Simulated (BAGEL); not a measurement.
**Si3H8 (SMILES [SiH3][SiH2][SiH3]) at PBE0/6-31G(d) (density fitting with cc-pvqz-jkfit, spherical functions)**

What is the energy change on altering one bond length of Si3H8 at PBE0/6-31G* (density fitting with cc-pvqz-jkfit, spherical functions)? 

Program for the calculation: BAGEL 1.2.2.

1 further run of the same task is left out (set aside as unsound or not needed).

## Step 1: The system as given

Si3H8: 11 atoms, total charge 0, spin state singlet. SMILES: `[SiH3][SiH2][SiH3]`. The coordinates come from a PBE0-D4/def2-TZVP relaxation.

Bond lengths: Si1–Si2 2.338 Å, Si2–Si3 2.338 Å, Si1–H4 1.488 Å, Si1–H5 1.488 Å, Si1–H6 1.488 Å, Si2–H7 1.490 Å, Si2–H8 1.490 Å, Si3–H9 1.488 Å, Si3–H10 1.488 Å, Si3–H11 1.488 Å. Some angles: Si1–Si2–Si3 110.4°, Si1–Si2–H7 109.6°, Si1–Si2–H8 109.6°, Si3–Si2–H7 109.6°, Si3–Si2–H8 109.6°, Si2–Si1–H4 111.2°, Si2–Si1–H5 109.8°, Si2–Si1–H6 109.8°, Si2–Si3–H9 109.8°, Si2–Si3–H10 109.8°.

## Step 2: A single-point energy at PBE0/6-31G(d) (density fitting with cc-pvqz-jkfit, spherical functions)

File input.json:

```json
{ "bagel": [

{
  "title": "molecule",
  "basis": "6-31gs.json",
  "df_basis": "cc-pvqz-jkfit",
  "angstrom": "true",
  "geometry": [
    { "atom": "Si", "xyz": [   -1.292570,    1.366730,   -0.525270 ] },
    { "atom": "Si", "xyz": [   -0.462570,   -0.807300,   -0.296320 ] },
    { "atom": "Si", "xyz": [    1.631930,   -0.774400,    0.742750 ] },
    { "atom": "H", "xyz": [   -2.625850,    1.367720,   -1.185120 ] },
    { "atom": "H", "xyz": [   -0.354030,    2.180440,   -1.344070 ] },
    { "atom": "H", "xyz": [   -1.422540,    2.000090,    0.814640 ] },
    { "atom": "H", "xyz": [   -0.343400,   -1.440160,   -1.640160 ] },
    { "atom": "H", "xyz": [   -1.410380,   -1.620800,    0.516390 ] },
    { "atom": "H", "xyz": [    1.515950,   -0.154940,    2.090430 ] },
    { "atom": "H", "xyz": [    2.583820,    0.031780,   -0.068050 ] },
    { "atom": "H", "xyz": [    2.179610,   -2.149160,    0.894770 ] }
  ]
},
{
  "title": "ks",
  "xc_func": "pbe0"
},
{
  "title": "print",
  "file": "orbitals.molden",
  "orbitals": "true"
}

]}
```

The basis set 6-31G* is read from a file made from the Basis Set Exchange's data (not shown).

On the command line:

```console
BAGEL_NUM_THREADS=1 BAGEL input.json > input.out
```

The program printed:

```text
* using 1 threads per process

  ===============================================================
  ===============================================================

  *** Geometry ***

  { "atom" : "Si", "xyz" : [     -2.442603,      2.582745,     -0.992616 ] },
  { "atom" : "Si", "xyz" : [     -0.874131,     -1.525576,     -0.559964 ] },
  { "atom" : "Si", "xyz" : [      3.083901,     -1.463404,      1.403594 ] },
  { "atom" : "H", "xyz" : [     -4.962137,      2.584616,     -2.239552 ] },
  { "atom" : "H", "xyz" : [     -0.669020,      4.120434,     -2.539924 ] },
  { "atom" : "H", "xyz" : [     -2.688211,      3.779622,      1.539446 ] },
  { "atom" : "H", "xyz" : [     -0.648932,     -2.721508,     -3.099453 ] },
  { "atom" : "H", "xyz" : [     -2.665232,     -3.062868,      0.975836 ] },
  { "atom" : "H", "xyz" : [      2.864730,     -0.292794,      3.950340 ] },
  { "atom" : "H", "xyz" : [      4.882712,      0.060055,     -0.128596 ] },
  { "atom" : "H", "xyz" : [      4.118866,     -4.061324,      1.690870 ] },

  Number of auxiliary basis functions:      852

  Since a DF basis is specified, we compute 2- and 3-index integrals:
    o Being stored without compression. Storage requirement is 0.033 GB

  Number of basis functions:       70
  Number of electrons      :       50

    * METHOD: MOLECULE                             0.80

  *** Kohn-Sham DFT ***

    * Removing 18581 points whose weight is below 1.00e-10
    * Grid points: 145385

  === Nuclear Repulsion ===
   193.1178371177

       - DIIS with orbital gradients will be used.

  === KS iteration (pbe0 / 6-31gs.json) ===
      0       -844.99576479          0.12962297           0.50
      1       -823.09825403          0.12794025           0.47
      2       -830.22919296          0.08297820           0.48
      3       -863.05798982          0.07705415           0.48
      4       -870.12699739          0.05797075           0.48
      5       -871.97877337          0.03121191           0.48
      6       -872.05191578          0.03327164           0.48
      7       -872.01155881          0.03287133           0.48
      8       -872.78143245          0.00804208           0.49
      9       -872.83579842          0.00112327           0.49
     10       -872.83693962          0.00010289           0.48
     11       -872.83694607          0.00002548           0.48
     12       -872.83694660          0.00001062           0.48
     13       -872.83694669          0.00000105           0.49
     14       -872.83694669          0.00000020           0.48
     15       -872.83694669          0.00000003           0.48
     16       -872.83694669          0.00000001           0.48
     17       -872.83694669          0.00000000           0.46
    * SCF iteration converged.

    * Permanent dipole moment:
           (    0.011691,     0.020362,     0.007395) a.u.

    * METHOD: KS                                   9.38

    * METHOD: PRINT                                0.01

  ===============================================================
```

Wall time 11 s (1 thread of Arm Neoverse V2, shared host); peak memory 0.53 GiB.

## Step 3: The distorted shape, same level

File input.json:

```json
{ "bagel": [

{
  "title": "molecule",
  "basis": "6-31gs.json",
  "df_basis": "cc-pvqz-jkfit",
  "angstrom": "true",
  "geometry": [
    { "atom": "Si", "xyz": [   -1.417083,    1.692868,   -0.559616 ] },
    { "atom": "Si", "xyz": [   -0.462570,   -0.807300,   -0.296320 ] },
    { "atom": "Si", "xyz": [    1.631930,   -0.774400,    0.742750 ] },
    { "atom": "H", "xyz": [   -2.750363,    1.693858,   -1.219466 ] },
    { "atom": "H", "xyz": [   -0.478543,    2.506578,   -1.378416 ] },
    { "atom": "H", "xyz": [   -1.547053,    2.326228,    0.780294 ] },
    { "atom": "H", "xyz": [   -0.343400,   -1.440160,   -1.640160 ] },
    { "atom": "H", "xyz": [   -1.410380,   -1.620800,    0.516390 ] },
    { "atom": "H", "xyz": [    1.515950,   -0.154940,    2.090430 ] },
    { "atom": "H", "xyz": [    2.583820,    0.031780,   -0.068050 ] },
    { "atom": "H", "xyz": [    2.179610,   -2.149160,    0.894770 ] }
  ]
},
{ "title": "ks", "xc_func": "pbe0" },
{ "title": "print", "file": "orbitals.molden", "orbitals": "true" }

]}
```

The basis set 6-31G* is read from a file made from the Basis Set Exchange's data (not shown).

On the command line:

```console
BAGEL_NUM_THREADS=1 BAGEL input.json > input.out
```

The program printed:

```text
* using 1 threads per process

  ===============================================================
  ===============================================================

  *** Geometry ***

  { "atom" : "Si", "xyz" : [     -2.677899,      3.199057,     -1.057521 ] },
  { "atom" : "Si", "xyz" : [     -0.874131,     -1.525576,     -0.559964 ] },
  { "atom" : "Si", "xyz" : [      3.083901,     -1.463404,      1.403594 ] },
  { "atom" : "H", "xyz" : [     -5.197433,      3.200928,     -2.304457 ] },
  { "atom" : "H", "xyz" : [     -0.904315,      4.736746,     -2.604829 ] },
  { "atom" : "H", "xyz" : [     -2.923506,      4.395934,      1.474542 ] },
  { "atom" : "H", "xyz" : [     -0.648932,     -2.721508,     -3.099453 ] },
  { "atom" : "H", "xyz" : [     -2.665232,     -3.062868,      0.975836 ] },
  { "atom" : "H", "xyz" : [      2.864730,     -0.292794,      3.950340 ] },
  { "atom" : "H", "xyz" : [      4.882712,      0.060055,     -0.128596 ] },
  { "atom" : "H", "xyz" : [      4.118866,     -4.061324,      1.690870 ] },

  Number of auxiliary basis functions:      852

  Since a DF basis is specified, we compute 2- and 3-index integrals:
    o Being stored without compression. Storage requirement is 0.033 GB

  Number of basis functions:       70
  Number of electrons      :       50

    * METHOD: MOLECULE                             0.80

  *** Kohn-Sham DFT ***

    * Removing 18066 points whose weight is below 1.00e-10
    * Grid points: 145900

  === Nuclear Repulsion ===
   183.6378305173

       - DIIS with orbital gradients will be used.

  === KS iteration (pbe0 / 6-31gs.json) ===
      0       -843.27654652          0.12097189           0.51
      1       -785.79446059          0.12620825           0.49
      2       -759.97848303          0.12804772           0.49
      3       -865.55202278          0.07672216           0.49
      4       -871.85968176          0.03576946           0.49
      5       -872.76144876          0.00819595           0.48
      6       -872.80249086          0.00453883           0.48
      7       -872.82012288          0.00084352           0.48
      8       -872.82066031          0.00016247           0.48
      9       -872.82067671          0.00003460           0.47
     10       -872.82067730          0.00001029           0.49
     11       -872.82067739          0.00000197           0.49
     12       -872.82067739          0.00000058           0.49
     13       -872.82067739          0.00000013           0.49
     14       -872.82067739          0.00000004           0.49
     15       -872.82067739          0.00000001           0.49
    * SCF iteration converged.

    * Permanent dipole moment:
           (    0.011909,     0.006350,     0.006454) a.u.

    * METHOD: KS                                   8.49

    * METHOD: PRINT                                0.01

  ===============================================================
```

Run time: 9.6 s. Hardware: 1 thread of Arm Neoverse V2, shared host; peak memory 0.53 GiB.

## Step 4: Results

Level: PBE0/6-31G* (density fitting with cc-pvqz-jkfit, spherical functions).

```
                                                           quantity          value
                                          first shape: total energy  -872.83695 Eh
                                         first shape: dipole moment         0.06 D
                                           first shape: HOMO energy       -8.00 eV
                                           first shape: LUMO energy        0.13 eV
                                         first shape: HOMO–LUMO gap        8.13 eV
                                      distorted shape: total energy  -872.82068 Eh
                                     distorted shape: dipole moment         0.04 D
                                       distorted shape: HOMO energy       -7.60 eV
                                       distorted shape: LUMO energy       -0.63 eV
                                     distorted shape: HOMO–LUMO gap        6.97 eV
energy change with the Si1–Si2 bond stretched from 2.338 to 2.689 Å       0.443 eV
```

With the Si1–Si2 bond stretched from 2.338 to 2.689 Å the energy rises by 0.44 eV (10.2 kcal/mol). The first shape isn't relaxed at this level, so the change isn't measured from a minimum.
